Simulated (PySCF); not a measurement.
hydrogen fluoride (FH), SMILES F. Atoms are numbered in the order given.

```xyz
2

F      0.0000     0.0000    -0.0925
H      0.0000     0.0000     0.8329
```
Charge 0, spin multiplicity 1.

Coordinates come from a B3LYP-D3(BJ)/def2-TZVPD optimisation.

Method: PBE/def2-TZVPD run with PySCF.

Mulliken values depend strongly on the basis, most of all with diffuse functions as here. Atomic charges (e):

| atom | IAO | meta-Löwdin | Mulliken |
|---|---|---|---|
| F1 | -0.47 | -0.44 | -0.37 |
| H2 | 0.47 | 0.44 | 0.37 |
